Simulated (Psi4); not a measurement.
# HBS (hydrogen boron sulfide): B3LYP/def2-SVP (sweep point 8)

Aim: the vertical ionisation energy of HBS (hydrogen boron sulfide) at B3LYP/def2-SVP (sweep point 8), from 2 runs. 

The calculation is run with Psi4 1.11.

4 further runs of the same task are left out: 4 set aside as unsound or not needed.

### 1 The structure to begin with

HBS has 3 atoms, charge 0, and is taken as a singlet. SMILES: `B=S`. The shape is that of a PBE0-D4/def2-TZVP optimisation.

Bond lengths: B1–S2 1.598 Å, B1–H3 1.175 Å. Angles: S2–B1–H3 180.0°.

### 2 The energy at B3LYP/def2-SVP (sweep point 8)

Contents of bhs.inp:

```
memory 1600 MB

molecule system {
  0 1
  B     -0.038660    -0.014560     0.134750
  S      0.399170     0.147640    -1.393290
  H     -0.360510    -0.133080     1.258530
  symmetry c1
}

set basis def2-SVP
set puream true
set scf_type pk
set dft_radial_points 250
set dft_spherical_points 1202

e, wfn = energy("b3lyp", return_wfn=True)
```

Command:

```console
$ psi4 bhs.inp bhs.out -n 1
```

bhs.out:

```text
[...]
  Running in c1 symmetry.
[...]
  Nuclear repulsion =   31.801084826958359
[...]
  Multiplicity = 1
[...]
  Nalpha       = 11
  Nbeta        = 11
[...]
    Number of basis functions: 37
[...]
   @RKS iter   1:  -423.46350132975959   -3.08637e-01   8.09041e-03 DIIS/ADIIS
[...]
   @RKS iter   7:  -423.52840521089854   -2.31530e-08   8.55911e-07 DIIS
[...]
    Orbital Energies [Eh]
    ---------------------
    Doubly Occupied:
       1A    -88.841622     2A     -7.938502     3A     -6.817787
       4A     -5.903538     5A     -5.902685     6A     -5.902685
       7A     -0.729708     8A     -0.478845     9A     -0.381881
      10A     -0.300203    11A     -0.300203
[...]
  @RKS Final Energy:  -423.52840521089854
   => Energetics <=
    Nuclear Repulsion Energy =             31.8010848269583590
    One-Electron Energy =                -646.3841245671303568
    Two-Electron Energy =                 215.3019769945521489
    DFT Exchange-Correlation Energy =     -24.2473424652787024
    Empirical Dispersion Energy =           0.0000000000000000
    VV10 Nonlocal Energy =                  0.0000000000000000
    Total Energy =                       -423.5284052108985406
[...]
 Multipole Moments:
 ------------------------------------------------------------------------------------
     Multipole            Electronic (a.u.)      Nuclear  (a.u.)        Total (a.u.)
 ------------------------------------------------------------------------------------
 L = 1.  Multiply by 2.5417464519 to convert [e a0] to [Debye]
 Dipole X            :          0.5821980           -1.0652455           -0.4830475
 Dipole Y            :          0.0597313           -0.1098397           -0.0501084
 Dipole Z            :         -0.0000000            0.0000000           -0.0000000
 Magnitude           :                                                    0.4856395
[...]
```

It took 14 s on 1 thread of Intel Xeon at 2.70GHz, shared host; peak memory 1.1 GiB.

### 3 The doublet cation

Contents of bhs.in:

```
memory 1600 MB

molecule system {
  1 2
  B     -0.038660    -0.014560     0.134750
  S      0.399170     0.147640    -1.393290
  H     -0.360510    -0.133080     1.258530
  symmetry c1
}

set {
  basis def2-SVP
  reference uks
  puream true
  scf_type pk
  dft_radial_points 250
  dft_spherical_points 1202
  maxiter 100
}

energy('b3lyp')
```

Command:

```console
$ psi4 -i bhs.in -o bhs.out -n 1
```

bhs.out:

```text
[...]
  Running in c1 symmetry.
[...]
  Nuclear repulsion =   31.801084826958359
[...]
  Multiplicity = 2
[...]
  Nalpha       = 11
  Nbeta        = 10
[...]
    Number of basis functions: 37
[...]
   @UKS iter   1:  -423.08854341610544    6.63210e-02   4.75720e-03 ADIIS/DIIS
[...]
   @UKS iter   8:  -423.11612422103536   -4.55425e-08   7.20385e-07 DIIS
[...]
   @S^2 Observed:                7.524770325E-01
[...]
    Orbital Energies [Eh]
    ---------------------
    Alpha Occupied:
       1A    -89.203540     2A     -8.298736     3A     -7.142667
       4A     -6.274131     5A     -6.260537     6A     -6.257896
       7A     -1.087632     8A     -0.756584     9A     -0.692164
      10A     -0.655087    11A     -0.616479
    Alpha Virtual:
      12A     -0.342062    13A     -0.323389    14A     -0.176990
      15A     -0.091479    16A     -0.015026    17A      0.032999
      18A      0.042362    19A      0.076162    20A      0.278153
      21A      0.298176    22A      0.299642    23A      0.301125
      24A      0.306714    25A      0.339161    26A      0.436639
[...]
  @UKS Final Energy:  -423.11612422103536
   => Energetics <=
    Nuclear Repulsion Energy =             31.8010848269583590
    One-Electron Energy =                -638.9867869162459328
    Two-Electron Energy =                 208.0816168822128702
    DFT Exchange-Correlation Energy =     -24.0120390139606315
    Empirical Dispersion Energy =           0.0000000000000000
    VV10 Nonlocal Energy =                  0.0000000000000000
    Total Energy =                       -423.1161242210353635
[...]
 Multipole Moments:
 ------------------------------------------------------------------------------------
     Multipole            Electronic (a.u.)      Nuclear  (a.u.)        Total (a.u.)
 ------------------------------------------------------------------------------------
 L = 1.  Multiply by 2.5417464519 to convert [e a0] to [Debye]
 Dipole X            :          0.1415268           -1.0652455           -0.9237187
 Dipole Y            :          0.0138032           -0.1098397           -0.0960366
 Dipole Z            :          0.0000000            0.0000000            0.0000000
 Magnitude           :                                                    0.9286976
[...]
```

Run time: 21 s. Hardware: 1 thread of Intel Xeon at 2.70GHz, shared host; peak memory 1.1 GiB.

### 4 Outcome

At B3LYP/def2-SVP (sweep point 8):

| quantity | value |
| --- | --- |
| singlet HBS: total energy | -423.52841 Eh |
| singlet HBS: dipole moment | 1.23 D |
| singlet HBS: HOMO energy | -8.17 eV |
| singlet HBS: LUMO energy | -1.12 eV |
| singlet HBS: HOMO–LUMO gap | 7.05 eV |
| doublet cation: total energy | -423.11612 Eh |
| doublet cation: HOMO energy (highest over α and β) | -16.45 eV |
| doublet cation: LUMO energy (lowest over α and β) | -14.27 eV |
| doublet cation: ⟨S²⟩ | 0.752 |
| vertical ionisation energy (to the doublet cation) | 11.219 eV |

What this shows: The vertical ionisation energy comes to 11.22 eV (259 kcal/mol). −ε(HOMO) before ionisation, 8.17 eV, is 3.05 eV below this ionisation energy.
